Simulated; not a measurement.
Stretching the C1–H3 bond in CHN (SMILES C#N) (multiplicity 1 held, fragments rigid). Energies count from the point at 1.067 Å.
Geometry at that point (charge 0, multiplicity 1):
```xyz
3

C      0.00000     0.00000    -0.49688
N      0.00000     0.00000     0.64928
H      0.00000     0.00000    -1.56363
```

Signs of static correlation in cc-pVTZ, from runs.

```json
[
 {"R (Å)": "0.853", "T1 of restricted CCSD": "0.014", "⟨S²⟩ of UHF": "0.000", "largest double amplitude of restricted CCSD": "0.088"},
 {"R (Å)": "0.960", "T1 of restricted CCSD": "0.014", "⟨S²⟩ of UHF": "0.000", "largest double amplitude of restricted CCSD": "0.086"},
 {"R (Å)": "1.067", "T1 of restricted CCSD": "0.014", "⟨S²⟩ of UHF": "0.000", "largest double amplitude of restricted CCSD": "0.085"},
 {"R (Å)": "1.173", "T1 of restricted CCSD": "0.014", "⟨S²⟩ of UHF": "0.000", "largest double amplitude of restricted CCSD": "0.085"},
 {"R (Å)": "1.280", "T1 of restricted CCSD": "0.015", "⟨S²⟩ of UHF": "0.000", "largest double amplitude of restricted CCSD": "0.084"},
 {"R (Å)": "1.440", "T1 of restricted CCSD": "0.016", "⟨S²⟩ of UHF": "0.000", "largest double amplitude of restricted CCSD": "0.083"},
 {"R (Å)": "1.600", "T1 of restricted CCSD": "0.018", "⟨S²⟩ of UHF": "0.001", "largest double amplitude of restricted CCSD": "0.082"},
 {"R (Å)": "1.867", "T1 of restricted CCSD": "0.024", "⟨S²⟩ of UHF": "0.749", "largest double amplitude of restricted CCSD": "___"},
 {"R (Å)": "2.133", "T1 of restricted CCSD": "0.035", "⟨S²⟩ of UHF": "1.068", "largest double amplitude of restricted CCSD": "0.252"},
 {"R (Å)": "2.454", "T1 of restricted CCSD": "0.052", "⟨S²⟩ of UHF": "1.223", "largest double amplitude of restricted CCSD": "0.398"},
 {"R (Å)": "2.880", "T1 of restricted CCSD": "0.076", "⟨S²⟩ of UHF": "1.289", "largest double amplitude of restricted CCSD": "___"},
 {"R (Å)": "3.414", "T1 of restricted CCSD": "0.099", "⟨S²⟩ of UHF": "1.307", "largest double amplitude of restricted CCSD": "0.775"}
]
```

Question: Complete the blanks.

Answer: 
- 1.867, largest double amplitude of restricted CCSD: 0.141
- 2.880, largest double amplitude of restricted CCSD: 0.593

Doubts at one or more of the structures used: a restricted determinant that unrestricted orbitals would lower (R-CCSD(T)/cc-pVTZ); other coupled-cluster roots lie near (R-CCSD(T)/cc-pVTZ); T1 above 0.05 (R-CCSD(T)/cc-pVTZ, U-CCSD(T)/cc-pVTZ); a spin-contaminated determinant (U-CCSD(T)/cc-pVTZ); the program's own flag: large difference (U-CCSD(T)/cc-pVTZ).
